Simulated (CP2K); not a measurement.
# BLYP-D3(BJ)/DZVP-MOLOPT-SR-GTH (core potential) run of CH8Si2 (SMILES [SiH3]C[SiH3])

What is the energy change on altering one bond length of CH8Si2 at BLYP-D3(BJ)/DZVP-MOLOPT-SR-GTH (core potential)? 

Program for the calculation: CP2K 2026.2.

1 further run of the same task is left out (set aside as unsound or not needed).

### 1 Starting point

The species is CH8Si2 (11 atoms), meant as a singlet with charge 0. As SMILES, `[SiH3]C[SiH3]`. The shape is that of a PBE0-D4/def2-TZVP optimisation.

Bond lengths: Si1–C2 1.872 Å, C2–Si3 1.872 Å, Si1–H4 1.488 Å, Si1–H5 1.487 Å, Si1–H6 1.487 Å, C2–H7 1.095 Å, C2–H8 1.095 Å, Si3–H9 1.487 Å, Si3–H10 1.487 Å, Si3–H11 1.488 Å. Some angles: Si1–C2–Si3 114.4°, Si1–C2–H7 108.8°, Si1–C2–H8 108.8°, Si3–C2–H7 108.8°, Si3–C2–H8 108.8°, C2–Si1–H4 111.1°, C2–Si1–H5 110.2°, C2–Si1–H6 110.2°, C2–Si3–H9 110.2°, C2–Si3–H10 110.2°.

### 2 A single-point energy at BLYP-D3(BJ)/DZVP-MOLOPT-SR-GTH (core potential)

Input file run.inp:

```
&GLOBAL
  PROJECT_NAME run
  RUN_TYPE ENERGY
  PRINT_LEVEL MEDIUM
&END

&FORCE_EVAL
  METHOD QS
  &DFT
    BASIS_SET_FILE_NAME BASIS_MOLOPT
    POTENTIAL_FILE_NAME GTH_POTENTIALS
    &QS
      METHOD GPW
      EPS_DEFAULT 1.0E-10
    &END
    &MGRID
      CUTOFF 400
      REL_CUTOFF 50
      NGRIDS 4
    &END
    &POISSON
      PERIODIC NONE
      POISSON_SOLVER MULTIPOLE
    &END
    &SCF
      SCF_GUESS ATOMIC
      EPS_SCF 1.0E-06
      MAX_SCF 100
      ADDED_MOS 5
      &DIAGONALIZATION
        ALGORITHM STANDARD
      &END
      &MIXING
        METHOD PULAY_MIXING
        ALPHA 0.4
        NBUFFER 8
      &END
    &END
    &XC
      &XC_FUNCTIONAL BLYP
      &END
      &VDW_POTENTIAL
        POTENTIAL_TYPE PAIR_POTENTIAL
        &PAIR_POTENTIAL
          TYPE DFTD3(BJ)
          PARAMETER_FILE_NAME dftd3.dat
          REFERENCE_FUNCTIONAL BLYP
          R_CUTOFF 15
        &END
      &END
    &END
    &PRINT
      &MOMENTS
        PERIODIC F
        REFERENCE COM
        MAX_MOMENT 1
      &END
      &MO ON
        ENERGIES T
        OCCUPATION_NUMBERS T
        NDIGITS 6
        &EACH
          QS_SCF 0
        &END
        ADD_LAST NUMERIC
      &END
      &HIRSHFELD OFF
      &END
    &END
  &END
  &SUBSYS
    &CELL
      ABC 11.7 11.1 10.4
      PERIODIC NONE
    &END
    &COORD
      Si    -1.158980     1.034720    -0.344660
      C     -0.286340    -0.621440    -0.365590
      Si     1.335180    -0.652340     0.569590
      H     -2.435800     0.976800    -1.106490
      H     -0.293510     2.078920    -0.955560
      H     -1.463790     1.436810     1.054620
      H     -0.954100    -1.377620     0.060730
      H     -0.099440    -0.908830    -1.405770
      H      1.110650    -0.304370     1.998260
      H      2.282060     0.336720    -0.011600
      H      1.964060    -1.999380     0.506460
    &END
    &TOPOLOGY
      &CENTER_COORDINATES
      &END
    &END
    &KIND Si
      BASIS_SET DZVP-MOLOPT-SR-GTH-q4
      POTENTIAL GTH-BLYP-q4
    &END
    &KIND C
      BASIS_SET DZVP-MOLOPT-SR-GTH-q4
      POTENTIAL GTH-BLYP-q4
    &END
    &KIND H
      BASIS_SET DZVP-MOLOPT-SR-GTH-q1
      POTENTIAL GTH-BLYP-q1
    &END
  &END
&END
```

Run with:

```
$ OMP_NUM_THREADS=1 cp2k.psmp -i run.inp > run.out 2>&1
```

What it wrote:

```text
CP2K| version string:                                       CP2K version 2026.2
[...]
 GLOBAL| Method name                                                        CP2K
[...]
 GLOBAL| Run type                                                         ENERGY
[...]
 DFT| Spin restricted Kohn-Sham (RKS) calculation                            RKS
 DFT| Multiplicity                                                             1
[...]
 DFT| Charge                                                                   0
[...]
 FUNCTIONAL| BECKE88:
 FUNCTIONAL| LYP:
[...]
 QS| Method:                                                                 GPW
[...]
 QS| Density cutoff [a.u.]:                                                200.0
[...]
 QS| Relative density cutoff [a.u.]:                                        25.0
[...]
                             - Atoms:                                         11
[...]
                             - Spherical basis functions:                     79
[...]
 Number of electrons:                                                         20
[...]
     1 NoMix/Diag. 0.40E+00    1.4     1.23350517       -17.0235638783 -1.70E+01
[...]
    13 Pulay/Diag. 0.40E+00    1.7     0.00000084       -18.1958638438 -1.02E-06
  *** SCF run converged in    13 steps ***
[...]
  Overlap energy of the core charge distribution:               0.00000058317038
  Self energy of the core charge distribution:                -45.15076558497453
  Core Hamiltonian energy:                                     12.62302576330848
  Hartree energy:                                              21.27913153753797
  Exchange-correlation energy:                                 -6.92906137423344
  Dispersion energy:                                           -0.01819476861320
  Total energy:                                               -18.19586384380435
[...]
                     Mulliken Population Analysis
 #  Atom  Element  Kind  Atomic population                           Net charge
       1     Si       1          3.971011                              0.028989
       2     C        2          4.407338                             -0.407338
       3     Si       1          3.970867                              0.029133
       4     H        3          0.966953                              0.033047
       5     H        3          0.968306                              0.031694
       6     H        3          0.968223                              0.031777
       7     H        3          0.921896                              0.078104
       8     H        3          0.921958                              0.078042
       9     H        3          0.968260                              0.031740
      10     H        3          0.968273                              0.031727
      11     H        3          0.966913                              0.033087
 # Total charge                             20.000000                 -0.000000
[...]
  Dipole moment [Debye]
    X= -0.2637557E+00 Y= -0.5750711E+00 Z= -0.3322202E+00  Total=      0.7145936
 ENERGY| Total FORCE_EVAL ( QS ) energy [hartree]            -18.195863843804350
[...]
```

Wall time 23 s (1 thread of Arm Neoverse V1, shared host); peak memory 1.7 GiB.

### 3 The distorted shape, same level

Input file gas.inp:

```
&global
 project gas
 run_type ENERGY
 print_level MEDIUM
&end

&force_eval
 method Quickstep
 &dft
  basis_set_file_name BASIS_MOLOPT
  potential_file_name GTH_POTENTIALS
  charge 0
  multiplicity 1
  &qs
   method GPW
   eps_default 1.0E-10
  &end
  ! real-space grids
  &mgrid
   cutoff 400
   rel_cutoff 50
   ngrids 4
  &end
  ! cluster boundary conditions
  &poisson
   periodic NONE
   poisson_solver MULTIPOLE
  &end
  ! SCF settings
  &scf
   scf_guess ATOMIC
   eps_scf 1.0E-06
   max_scf 100
   added_mos 10
   &diagonalization
    algorithm STANDARD
   &end
   &mixing
    method BROYDEN_MIXING
    alpha 0.3
    nbuffer 8
   &end
  &end
  ! exchange and correlation
  &xc
   &xc_functional BLYP
   &end
   &vdw_potential
    potential_type PAIR_POTENTIAL
    &pair_potential
     type DFTD3(BJ)
     parameter_file_name dftd3.dat
     reference_functional BLYP
     r_cutoff 15
    &end
   &end
  &end
  ! extra output
  &print
   &moments
    periodic F
    reference COM
    max_moment 1
   &end
   &mo ON
    energies T
    occupation_numbers T
    ndigits 6
    &each
     qs_scf 0
    &end
    add_last NUMERIC
   &end
   &hirshfeld OFF
   &end
  &end
 &end
 &subsys
  ! box in angstrom
  &cell
   abc [angstrom] 11.7 11.1 11.1
   periodic NONE
  &end
  &coord
   Si    -0.793215     0.552222    -2.023762
   C      0.079425    -1.103938    -2.044692
   Si     1.700945    -1.134838    -1.109512
   H     -2.070035     0.494302    -2.785592
   H      0.072255     1.596422    -2.634662
   H     -1.463790     1.436810     1.054620
   H     -0.588335    -1.860118    -1.618372
   H      0.266325    -1.391328    -3.084872
   H      1.476415    -0.786868     0.319158
   H      2.647825    -0.145778    -1.690702
   H      2.329825    -2.481878    -1.172642
  &end
  &topology
   &center_coordinates
   &end
  &end
  &kind Si
   basis_set DZVP-MOLOPT-SR-GTH-q4
   potential GTH-BLYP-q4
  &end
  &kind C
   basis_set DZVP-MOLOPT-SR-GTH-q4
   potential GTH-BLYP-q4
  &end
  &kind H
   basis_set DZVP-MOLOPT-SR-GTH-q1
   potential GTH-BLYP-q1
  &end
 &end
&end
```

Run with:

```
$ OMP_NUM_THREADS=1 cp2k.psmp -i gas.inp -o gas.out
```

What it wrote:

```text
CP2K| version string:                                       CP2K version 2026.2
[...]
 GLOBAL| Method name                                                        CP2K
[...]
 GLOBAL| Run type                                                         ENERGY
[...]
 GENERATE| WARNING:: No connections detected for Hydrogen - Atom Nr:         6 !
 GENERATE|  Preliminary Number of Bonds generated:                             0
 GENERATE|  Achieved consistency in connectivity generation.
[...]
 DFT| Spin restricted Kohn-Sham (RKS) calculation                            RKS
 DFT| Multiplicity                                                             1
[...]
 DFT| Charge                                                                   0
[...]
 FUNCTIONAL| BECKE88:
 FUNCTIONAL| LYP:
[...]
 QS| Method:                                                                 GPW
[...]
 QS| Density cutoff [a.u.]:                                                200.0
[...]
 QS| Relative density cutoff [a.u.]:                                        25.0
[...]
                             - Atoms:                                         11
[...]
                             - Spherical basis functions:                     79
[...]
 Number of electrons:                                                         20
[...]
     1 NoMix/Diag. 0.30E+00    1.5     1.23365956       -16.9509487520 -1.70E+01
[...]
    21 Broy./Diag. 0.30E+00    2.1     0.00000082       -18.0067857784  5.49E-08
  *** SCF run converged in    21 steps ***
[...]
  Overlap energy of the core charge distribution:               0.00000057458422
  Self energy of the core charge distribution:                -45.15076558497453
  Core Hamiltonian energy:                                     12.58908445767782
  Hartree energy:                                              21.39500668038119
  Exchange-correlation energy:                                 -6.82130757074793
  Dispersion energy:                                           -0.01880433534090
  Total energy:                                               -18.00678577842013
[...]
                     Mulliken Population Analysis
 #  Atom  Element  Kind  Atomic population                           Net charge
       1     Si       1          4.063155                             -0.063155
       2     C        2          4.391758                             -0.391758
       3     Si       1          3.968875                              0.031125
       4     H        3          0.958819                              0.041181
       5     H        3          0.960149                              0.039851
       6     H        3          0.913753                              0.086247
       7     H        3          0.921000                              0.079000
       8     H        3          0.916599                              0.083401
       9     H        3          0.970756                              0.029244
      10     H        3          0.968046                              0.031954
      11     H        3          0.967090                              0.032910
 # Total charge                             20.000000                  0.000000
[...]
  Dipole moment [Debye]
    X= -0.2753263E+00 Y= -0.5967113E+00 Z=  0.6708437E-01  Total=      0.6605825
 ENERGY| Total FORCE_EVAL ( QS ) energy [hartree]            -18.006785778420127
[...]
```

Wall time 43 s (1 thread of Arm Neoverse V1, shared host); peak memory 1.9 GiB.

### 4 Outcome

At BLYP-D3(BJ)/DZVP-MOLOPT-SR-GTH (core potential):

| quantity | value |
| --- | --- |
| first shape: total energy | -18.19586 Eh |
| first shape: dipole moment | 0.71 D |
| first shape: HOMO energy | -7.32 eV |
| first shape: LUMO energy | 0.23 eV |
| first shape: HOMO–LUMO gap | 7.55 eV |
| first shape: dispersion energy | -47.77 kJ/mol |
| distorted shape: total energy | -18.00679 Eh |
| distorted shape: dipole moment | 0.66 D |
| distorted shape: HOMO energy | -4.69 eV |
| distorted shape: LUMO energy | -3.09 eV |
| distorted shape: HOMO–LUMO gap | 1.59 eV |
| distorted shape: dispersion energy | -49.37 kJ/mol |
| energy change with the Si1–H6 bond stretched from 1.487 to 3.272 Å | 5.145 eV |

**Reading.** One bond (distorted shape) is far stretched, which a spin-restricted single reference describes badly; a broken-symmetry solution may lie lower. With the Si1–H6 bond stretched from 1.487 to 3.272 Å the energy rises by 5.15 eV (119 kcal/mol). The first shape isn't relaxed at this level, so the change isn't measured from a minimum. A restricted reference can't describe the breaking bond well at this length.
